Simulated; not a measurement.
Input (RI-MP2/def2-QZVPPD):
A basis named .json is the Basis Set Exchange file of that set.

Input:
```yaml
crystal:
  periodic: [false, false, false]
  atoms:
    - {symbol: In, position_ang: [0.00000000, 0.00000000, 0.00000000]}
basis:
  gaussian:
    orbitals: def2-QZVPPD.json
    fitting: {mean_field: def2-universal-jkfit, correlation: def2-QZVPPD-RIFIT.json}
total_charge: 1
magnetization: {spin_polarized: false}
correlation: {method: mp2, electrons: outside_noble_gas}
scf: {lower_state_search: full}
```

End of the output:

```
integrals: 0.02 GiB planned
218 factors; integrals over basis functions are off by at most 7.6e-1 eV
292 factors; integrals over basis functions are off by at most 7.2e-1 eV
mean field: 0.11 GiB planned
mean field evaluation 1: about -5143.4000 eV, gradient 6.9e0 eV
mean field evaluation 2: about -5143.4531 eV, gradient 3.4e0 eV
mean field evaluation 4: about -5143.4653 eV, gradient 2.1e-1 eV
mean field evaluation 8: about -5143.4655 eV, gradient 1.8e-6 eV
mean field -5143.46550383 eV, -189.0188708996 hartree, gradient 1.8e-6 eV, S^2 0.000000; 0 other end points of the search recorded, 0 dependent functions left out
9 core orbitals not correlated
reference -5143.46550383 eV, -189.0188708996 hartree; 1, 1 occupied and 78, 78 virtual orbitals, 292 factors
second order -0.66527731 eV of doubles, -0.00000000 eV of singles
Total energy: -5144.13078114 eV, -189.0433193898 hartree
```
